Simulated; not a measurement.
# C₂H₄FNO₂: an energy map over two coordinates

Aim: map the energy of C₂H₄FNO₂, SMILES OC=NC(O)F over two coordinates, and find its wells, ridges and stiffness.

The runs use an electronic-structure code; RKS PBE-D4/def2-SVP.

### 1 The starting structure

SMILES `OC=NC(O)F`, 10 atoms, charge 0, spin multiplicity 1.

Atoms are counted from 1 here; the program's logs count them from 0.

Bond lengths: O1–C2 1.339 Å, O1–H7 0.984 Å, C2–N3 1.278 Å, C2–H8 1.108 Å, N3–C4 1.430 Å, C4–O5 1.373 Å, C4–F6 1.415 Å, C4–H9 1.113 Å, O5–H10 0.978 Å. Angles: C2–O1–H7 105.9°, O1–C2–N3 122.0°, O1–C2–H8 112.1°, N3–C2–H8 125.9°, C2–N3–C4 119.9°, N3–C4–O5 111.2°, N3–C4–F6 111.3°, N3–C4–H9 111.1°, O5–C4–F6 109.8°, O5–C4–H9 107.7°, F6–C4–H9 105.5°, C4–O5–H10 106.6°.

Geometry (Å):

```tsv
atom	x (Å)	y (Å)	z (Å)
O1	0.57150	-2.36665	-0.30392
C2	0.46699	-1.13094	0.20062
N3	-0.37838	-0.28490	-0.25066
C4	-0.44512	1.02686	0.31552
O5	-0.55635	1.98447	-0.66214
F6	0.68500	1.29498	1.12410
H7	-0.10378	-2.42508	-1.01694
H8	1.18709	-0.95410	1.02433
H9	-1.32478	1.12869	0.99056
H10	-0.01908	1.67547	-1.41847
```

This geometry comes from a loose relaxation at PBE in a small basis, which is not shown.

### 2 The minimum at this level

Contents of input.yaml:

```yaml
crystal:
  periodic: [false, false, false]
  atoms:
    - { symbol: O, position_ang: [0.571497, -2.366646, -0.303921] }
    - { symbol: C, position_ang: [0.466993, -1.130936, 0.200623] }
    - { symbol: "N", position_ang: [-0.378375, -0.284904, -0.250663] }
    - { symbol: C, position_ang: [-0.445116, 1.02686, 0.315521] }
    - { symbol: O, position_ang: [-0.556349, 1.984475, -0.662142] }
    - { symbol: F, position_ang: [0.684999, 1.294982, 1.124101] }
    - { symbol: H, position_ang: [-0.103778, -2.425084, -1.016942] }
    - { symbol: H, position_ang: [1.187089, -0.954101, 1.02433] }
    - { symbol: H, position_ang: [-1.324783, 1.128687, 0.99056] }
    - { symbol: H, position_ang: [-0.019076, 1.675467, -1.418467] }
basis:
  gaussian: { orbitals: def2-SVP }
hamiltonian:
  xc: pbe
  dispersion: d4
output:
  forces: true
relax:
  f_tol: 0.003
  max_steps: 120
```

Run with:

```bash
$ dft run input.yaml --threads 1 --pin off --max-ram 2560MiB --backend cpu --events-out ev --progress --plain --runs-dir out
```

Log, cut to the lines that bear on the results:

```text
Warning: RAYON_NUM_THREADS=1 ignored (pool sized by the plan → 1); use --threads N
[...]
Functional definition: PBE
[...]
1154 factors; their error is unknown
[...]
mean field -10420.92288000 eV, -382.9618522849 hartree, gradient 1.4e-5 eV, S^2 0.000000; 0 other end points of the search recorded, 0 dependent functions left out
[...]
reference -10420.92290825 eV, -382.9618533230 hartree; 24, 24 occupied and 80, 80 virtual orbitals, 1154 factors
relax step   1: F+E_penalty+E_count = -10421.08838040 eV  Δ(F+E_penalty+E_count) = +0.000e0 eV  max|allowed force component| = 6.902e-3 eV/Å  Δτ_max = 0.0000 Å  (30 SCF iters, accepted)
[...]
relax step   2: F+E_penalty+E_count = -10421.08838331 eV  Δ(F+E_penalty+E_count) = -2.914e-6 eV  max|allowed force component| = 3.378e-3 eV/Å  Δτ_max = 0.0008 Å  (22 SCF iters, accepted)
[...]
relax step   3: F+E_penalty+E_count = -10421.08838438 eV  Δ(F+E_penalty+E_count) = -1.071e-6 eV  max|allowed force component| = 2.762e-3 eV/Å  Δτ_max = 0.0012 Å  (23 SCF iters, accepted)
1154 factors; their error is unknown
[...]
mean field -10420.92289116 eV, -382.9618526949 hartree, gradient 7.7e-6 eV, S^2 0.000000; 1 other end points of the search recorded, 0 dependent functions left out
[...]
reference -10420.92291941 eV, -382.9618537332 hartree; 24, 24 occupied and 80, 80 virtual orbitals, 1154 factors
Total energy: -10421.08841263 eV, -382.9679354969 hartree
Atom 0 at     0.571299    -2.367012    -0.303498 Å, force     0.000186    -0.000389    -0.001498 eV/Å
Atom 1 at     0.467573    -1.130912     0.200250 Å, force    -0.002219     0.000333     0.002046 eV/Å
Atom 2 at    -0.378155    -0.285098    -0.250873 Å, force     0.000522    -0.000190     0.000134 eV/Å
Atom 3 at    -0.445225     1.026642     0.315413 Å, force     0.002762     0.000450    -0.001602 eV/Å
Atom 4 at    -0.556246     1.984882    -0.661842 Å, force     0.000041    -0.001677    -0.000502 eV/Å
Atom 5 at     0.684430     1.294860     1.124465 Å, force    -0.001146    -0.000338    -0.000230 eV/Å
Atom 6 at    -0.104988    -2.425592    -1.015639 Å, force     0.000563     0.000221     0.000443 eV/Å
Atom 7 at     1.188252    -0.953792     1.023425 Å, force     0.000479     0.000424    -0.001019 eV/Å
Atom 8 at    -1.325394     1.127751     0.989633 Å, force    -0.001023     0.000660     0.001166 eV/Å
Atom 9 at    -0.018446     1.677070    -1.418335 Å, force    -0.000164     0.000505     0.001063 eV/Å
Dipole moment:     0.001405    -0.363304    -0.227607 e Å
```

Wall time 13 s (1 thread of Arm Neoverse V2, shared host); peak memory 0.15 GiB.

The steps of the relaxation:

```tsv
step	energy from step 1 (eV)	largest force component (eV/Å)
1	0.0000	0.0069
2	0.0000	0.0034
3	0.0000	0.0028
```

Bonds that changed most:

```tsv
bond	before (Å)	after (Å)	change (Å)
C4–H9	1.113	1.113	-0.000
C4–O5	1.373	1.373	+0.000
C4–F6	1.415	1.415	-0.000
O1–H7	0.984	0.984	+0.000
O5–H10	0.978	0.978	+0.000
C2–N3	1.278	1.278	+0.000
N3–C4	1.430	1.430	+0.000
C2–H8	1.108	1.108	+0.000
```

### 3 The grid

First coordinate, angle C2–N3–C4 (carried through 180): 11 values from 101.9 to 258.1 °. Second coordinate, change of the bonds N3–C2, N3–C4, all alike: 11 values from −0.149 to 0.230 Å.

Nothing else is relaxed (all other coordinates rigid). Energies count from the relaxed molecule at the same level. Points are written as (first, second).

Of the runs on the grid, 3 are shown in the steps below; the others differ only in the two coordinates.

### 4 Point (258.1°, 0.116 Å)

Contents of input.yaml:

```yaml
crystal:
  periodic: [false, false, false]
  atoms:
    - { symbol: O, position_ang: [-1.351531, -1.682334, -1.92817] }
    - { symbol: C, position_ang: [-0.47389, -1.496685, -0.934316] }
    - { symbol: "N", position_ang: [-0.378155, -0.285098, -0.250873] }
    - { symbol: C, position_ang: [-1.467351, 0.561798, -0.949123] }
    - { symbol: O, position_ang: [-1.425004, 0.400153, -2.312081] }
    - { symbol: F, position_ang: [-1.338196, 1.933064, -0.624198] }
    - { symbol: H, position_ang: [-1.84384, -0.83496, -2.014949] }
    - { symbol: H, position_ang: [0.138627, -2.400561, -0.744055] }
    - { symbol: H, position_ang: [-2.48488, 0.268655, -0.605329] }
    - { symbol: H, position_ang: [-0.482221, 0.305112, -2.553714] }
basis:
  gaussian: { orbitals: def2-SVP }
hamiltonian:
  xc: pbe
  dispersion: d4
output:
  forces: true
```

Run with:

```bash
$ dft run input.yaml --threads 1 --pin off --max-ram 2560MiB --backend cpu --events-out ev --progress --plain --runs-dir out
```

Log, cut to the lines that bear on the results:

```text
Warning: RAYON_NUM_THREADS=1 ignored (pool sized by the plan → 1); use --threads N
[...]
[... 1 set-up line as earlier in the session ...]
[...]
1154 factors; their error is unknown
[...]
mean field -10418.97579872 eV, -382.8902983675 hartree, gradient 1.1e-5 eV, S^2 0.000000; 0 other end points of the search recorded, 0 dependent functions left out
[...]
reference -10418.97582329 eV, -382.8902992705 hartree; 24, 24 occupied and 80, 80 virtual orbitals, 1154 factors
Total energy: -10419.16041093 eV, -382.8970827410 hartree
Atom 0 at    -1.351531    -1.682334    -1.928170 Å, force     0.891433    -4.625443     1.577603 eV/Å
Atom 1 at    -0.473890    -1.496685    -0.934316 Å, force    -0.624772     3.181788     1.256429 eV/Å
Atom 2 at    -0.378155    -0.285098    -0.250873 Å, force    -1.729915    -2.374366    -3.200615 eV/Å
Atom 3 at    -1.467351     0.561798    -0.949123 Å, force     1.674232     1.346067     2.872055 eV/Å
Atom 4 at    -1.425004     0.400153    -2.312081 Å, force    -0.288197     4.233391    -1.243050 eV/Å
Atom 5 at    -1.338196     1.933064    -0.624198 Å, force     0.196696    -1.568826    -0.199058 eV/Å
Atom 6 at    -1.843840    -0.834960    -2.014949 Å, force    -0.371956    -0.613580    -1.151036 eV/Å
Atom 7 at     0.138627    -2.400561    -0.744055 Å, force     0.184825     0.395982     0.324153 eV/Å
Atom 8 at    -2.484880     0.268655    -0.605329 Å, force    -0.048498    -0.057948    -0.005309 eV/Å
Atom 9 at    -0.482221     0.305112    -2.553714 Å, force     0.116151     0.082934    -0.231173 eV/Å
Dipole moment:    -0.037969    -0.280564    -0.342566 e Å
```

Wall time 3.1 s (1 thread of Arm Neoverse V2, shared host); peak memory 0.13 GiB.

On the map this point reads 1.93 eV.

### 5 Point (117.5°, 0.003 Å)

Contents of input.yaml:

```yaml
crystal:
  periodic: [false, false, false]
  atoms:
    - { symbol: O, position_ang: [0.602086, -2.356184, -0.266945] }
    - { symbol: C, position_ang: [0.478028, -1.114729, 0.218713] }
    - { symbol: "N", position_ang: [-0.378155, -0.285098, -0.250873] }
    - { symbol: C, position_ang: [-0.423496, 1.022097, 0.335316] }
    - { symbol: O, position_ang: [-0.527688, 1.995391, -0.62771] }
    - { symbol: F, position_ang: [0.715034, 1.263422, 1.140387] }
    - { symbol: H, position_ang: [-0.068513, -2.434017, -0.982612] }
    - { symbol: H, position_ang: [1.190639, -0.916218, 1.044028] }
    - { symbol: H, position_ang: [-1.297746, 1.125788, 1.016806] }
    - { symbol: H, position_ang: [0.000841, 1.690884, -1.392034] }
basis:
  gaussian: { orbitals: def2-SVP }
hamiltonian:
  xc: pbe
  dispersion: d4
output:
  forces: true
```

Run with:

```bash
$ dft run input.yaml --threads 1 --pin off --max-ram 2560MiB --backend cpu --events-out ev --progress --plain --runs-dir out
```

Log, cut to the lines that bear on the results:

```text
Warning: RAYON_NUM_THREADS=1 ignored (pool sized by the plan → 1); use --threads N
[...]
[... 1 set-up line as earlier in the session ...]
[...]
1154 factors; their error is unknown
[...]
mean field -10420.91646120 eV, -382.9616163984 hartree, gradient 1.2e-5 eV, S^2 0.000000; 0 other end points of the search recorded, 0 dependent functions left out
[...]
reference -10420.91648928 eV, -382.9616174300 hartree; 24, 24 occupied and 80, 80 virtual orbitals, 1154 factors
Total energy: -10421.08236479 eV, -382.9677132428 hartree
Atom 0 at     0.602086    -2.356184    -0.266945 Å, force    -0.019487     0.012062    -0.014297 eV/Å
Atom 1 at     0.478028    -1.114729     0.218713 Å, force    -0.069122    -0.125329    -0.118025 eV/Å
Atom 2 at    -0.378155    -0.285098    -0.250873 Å, force     0.222953     0.001411     0.218063 eV/Å
Atom 3 at    -0.423496     1.022097     0.335316 Å, force    -0.107032     0.066982    -0.079427 eV/Å
Atom 4 at    -0.527688     1.995391    -0.627710 Å, force     0.003754    -0.003765     0.011453 eV/Å
Atom 5 at     0.715034     1.263422     1.140387 Å, force    -0.016849     0.060182     0.005552 eV/Å
Atom 6 at    -0.068513    -2.434017    -0.982612 Å, force     0.007126    -0.009439     0.000362 eV/Å
Atom 7 at     1.190639    -0.916218     1.044028 Å, force    -0.024178    -0.008048    -0.025396 eV/Å
Atom 8 at    -1.297746     1.125788     1.016806 Å, force     0.003806     0.008379     0.003194 eV/Å
Atom 9 at     0.000841     1.690884    -1.392034 Å, force    -0.000970    -0.002435    -0.001479 eV/Å
Dipole moment:     0.003581    -0.359086    -0.224901 e Å
```

Run time: 2.9 s. Hardware: 1 thread of Arm Neoverse V2, shared host; peak memory 0.13 GiB.

On the map this point reads 0.006 eV.

### 6 The run at (211.3°, 0.003 Å)

Contents of input.yaml:

```yaml
crystal:
  periodic: [false, false, false]
  atoms:
    - { symbol: O, position_ang: [-0.714545, -2.16672, -1.514547] }
    - { symbol: C, position_ang: [-0.085215, -1.49857, -0.539876] }
    - { symbol: "N", position_ang: [-0.378155, -0.285098, -0.250873] }
    - { symbol: C, position_ang: [-1.180283, 0.875143, -0.505555] }
    - { symbol: O, position_ang: [-1.308912, 1.104465, -1.853309] }
    - { symbol: F, position_ang: [-0.641417, 2.020665, 0.126925] }
    - { symbol: H, position_ang: [-1.378879, -1.542195, -1.884101] }
    - { symbol: H, position_ang: [0.690825, -2.115648, -0.044555] }
    - { symbol: H, position_ang: [-2.203645, 0.755534, -0.083752] }
    - { symbol: H, position_ang: [-0.45697, 0.853706, -2.262665] }
basis:
  gaussian: { orbitals: def2-SVP }
hamiltonian:
  xc: pbe
  dispersion: d4
output:
  forces: true
```

Run with:

```bash
$ dft run input.yaml --threads 1 --pin off --max-ram 2560MiB --backend cpu --events-out ev --progress --plain --runs-dir out
```

Log, cut to the lines that bear on the results:

```text
Warning: RAYON_NUM_THREADS=1 ignored (pool sized by the plan → 1); use --threads N
[...]
[... 1 set-up line as earlier in the session ...]
[...]
1154 factors; their error is unknown
[...]
mean field -10420.11428021 eV, -382.9321367907 hartree, gradient 5.2e-5 eV, S^2 0.000000; 0 other end points of the search recorded, 0 dependent functions left out
[...]
reference -10420.11430709 eV, -382.9321377783 hartree; 24, 24 occupied and 80, 80 virtual orbitals, 1154 factors
Total energy: -10420.28403009 eV, -382.9383749837 hartree
Atom 0 at    -0.714545    -2.166720    -1.514547 Å, force    -0.231636    -1.090084    -0.674162 eV/Å
Atom 1 at    -0.085215    -1.498570    -0.539876 Å, force    -1.524622     2.588743    -0.302331 eV/Å
Atom 2 at    -0.378155    -0.285098    -0.250873 Å, force     1.237622     0.291128     1.703577 eV/Å
Atom 3 at    -1.180283     0.875143    -0.505555 Å, force     0.573797    -1.398256     0.363353 eV/Å
Atom 4 at    -1.308912     1.104465    -1.853309 Å, force    -0.186973     0.219591    -0.897229 eV/Å
Atom 5 at    -0.641417     2.020665     0.126925 Å, force    -0.045667    -0.846779    -0.347432 eV/Å
Atom 6 at    -1.378879    -1.542195    -1.884101 Å, force     0.074123    -0.133393    -0.029397 eV/Å
Atom 7 at     0.690825    -2.115648    -0.044555 Å, force     0.044597     0.112785     0.060047 eV/Å
Atom 8 at    -2.203645     0.755534    -0.083752 Å, force     0.015472     0.012518     0.105341 eV/Å
Atom 9 at    -0.456970     0.853706    -2.262665 Å, force     0.043286     0.243747     0.018232 eV/Å
Dipole moment:    -0.032363    -0.426807    -0.286503 e Å
```

Run time: 2.9 s. Hardware: 1 thread of Arm Neoverse V2, shared host; peak memory 0.12 GiB.

Energy on the map's scale: 0.80 eV.

### 7 Energy over the grid

121 points were computed. Energies in eV, from the relaxed molecule at the same level:

| change of the bonds N3–C2, N3–C4, all alike (Å) ↓, angle C2–N3–C4 (carried through 180) (°) → | 101.9 | 117.5 | 133.1 | 148.7 | 164.4 | 180.0 | 195.6 | 211.3 | 226.9 | 242.5 | 258.1 |
| --- | --- | --- | --- | --- | --- | --- | --- | --- | --- | --- | --- |
| 0.230 | 1.64 | 1.70 | 2.12 | 2.64 | 3.11 | 3.38 | 3.35 | 3.01 | 2.48 | 1.97 | 2.28 |
| 0.192 | 1.29 | 1.27 | 1.65 | 2.16 | 2.60 | 2.86 | 2.83 | 2.52 | 2.02 | 1.56 | 2.07 |
| 0.154 | 0.98 | 0.87 | 1.22 | 1.70 | 2.12 | 2.36 | 2.34 | 2.05 | 1.58 | 1.19 | 1.95 |
| 0.116 | 0.74 | 0.53 | 0.84 | 1.28 | 1.68 | 1.91 | 1.90 | 1.63 | 1.19 | 0.87 | 1.93 |
| 0.079 | 0.58 | 0.26 | 0.52 | 0.93 | 1.31 | 1.53 | 1.52 | 1.27 | 0.87 | 0.63 | 2.03 |
| 0.041 | 0.54 | 0.07 | 0.28 | 0.65 | 1.01 | 1.22 | 1.21 | 0.98 | 0.62 | 0.49 | 2.29 |
| 0.003 | 0.63 | 0.01 | 0.14 | 0.48 | 0.82 | 1.01 | 1.01 | 0.80 | 0.49 | 0.47 | 2.75 |
| −0.035 | 0.90 | 0.09 | 0.15 | 0.45 | 0.76 | 0.95 | 0.95 | 0.76 | 0.49 | 0.62 | 3.45 |
| −0.073 | 1.40 | 0.37 | 0.35 | 0.60 | 0.88 | 1.06 | 1.06 | 0.90 | 0.68 | 0.98 | 4.44 |
| −0.111 | 2.17 | 0.89 | 0.77 | 0.97 | 1.22 | 1.38 | 1.40 | 1.25 | 1.10 | 1.61 | 5.79 |
| −0.149 | 3.28 | 1.71 | 1.48 | 1.62 | 1.84 | 1.99 | 2.00 | 1.89 | 1.82 | 2.56 | 7.57 |

The dipole moment (D) at each point:

| change of the bonds N3–C2, N3–C4, all alike (Å) ↓, angle C2–N3–C4 (carried through 180) (°) → | 101.9 | 117.5 | 133.1 | 148.7 | 164.4 | 180.0 | 195.6 | 211.3 | 226.9 | 242.5 | 258.1 |
| --- | --- | --- | --- | --- | --- | --- | --- | --- | --- | --- | --- |
| 0.230 | 1.98 | 2.15 | 2.19 | 2.16 | 2.18 | 2.33 | 2.59 | 2.83 | 2.88 | 2.71 | 2.42 |
| 0.192 | 1.94 | 2.14 | 2.19 | 2.18 | 2.22 | 2.37 | 2.60 | 2.80 | 2.82 | 2.63 | 2.33 |
| 0.154 | 1.90 | 2.12 | 2.18 | 2.21 | 2.26 | 2.40 | 2.60 | 2.75 | 2.74 | 2.54 | 2.24 |
| 0.116 | 1.86 | 2.10 | 2.18 | 2.22 | 2.29 | 2.42 | 2.59 | 2.70 | 2.66 | 2.45 | 2.13 |
| 0.079 | 1.81 | 2.08 | 2.18 | 2.23 | 2.30 | 2.42 | 2.56 | 2.64 | 2.57 | 2.34 | 2.03 |
| 0.041 | 1.76 | 2.06 | 2.17 | 2.23 | 2.30 | 2.41 | 2.52 | 2.56 | 2.46 | 2.22 | 1.91 |
| 0.003 | 1.71 | 2.04 | 2.16 | 2.22 | 2.29 | 2.38 | 2.47 | 2.47 | 2.35 | 2.10 | 1.79 |
| −0.035 | 1.66 | 2.02 | 2.14 | 2.21 | 2.27 | 2.35 | 2.40 | 2.37 | 2.23 | 1.96 | 1.67 |
| −0.073 | 1.61 | 2.00 | 2.13 | 2.19 | 2.24 | 2.29 | 2.32 | 2.26 | 2.10 | 1.82 | 1.54 |
| −0.111 | 1.57 | 1.98 | 2.11 | 2.16 | 2.20 | 2.23 | 2.22 | 2.14 | 1.96 | 1.67 | 1.42 |
| −0.149 | 1.52 | 1.97 | 2.10 | 2.14 | 2.15 | 2.15 | 2.12 | 2.01 | 1.82 | 1.52 | 1.30 |

Energy (eV) at eleven even steps along the easiest path on the interpolated surface, from its minimum near (117.5°, 0.003 Å): −0.01, 0.14, 0.34, 0.57, 0.78, 0.94, 0.97, 0.91, 0.75, 0.55, 0.37.

### 8 Results

```
               quantity                                                                              value
           lowest point                                                        (117.5°, 0.003 Å), 0.006 eV
 highest computed point                                       (258.1°, −0.149 Å), 7.56 eV above the lowest
      dipole moment (D)  1.30 at (258.1°, −0.149 Å) to 2.88 at (226.9°, 0.230 Å); 2.04 at the lowest point
time for the whole task                                                   9.5 min on 1 thread, shared host
```

What this shows: The lowest computed point is at (117.5°, 0.003 Å), 0.006 eV from the relaxed molecule at the same level. The grid is coarse, so the true minimum lies between grid points and may sit elsewhere than the lowest one. A higher local minimum lies near (242.5°, 0.003 Å) (0.47 eV above the lowest at that grid point). The highest computed point, (258.1°, −0.149 Å), lies 7.56 eV above the lowest. On the interpolated surface the easiest way out of the lowest well to the well at (242.5°, 0.003 Å) passes a barrier of about 0.98 eV. Round the minimum the valley is somewhat tilted: raising the first coordinate shifts the best value of the second coordinate downwards (coupling k₁₂/√(k₁₁k₂₂) about 0.3).
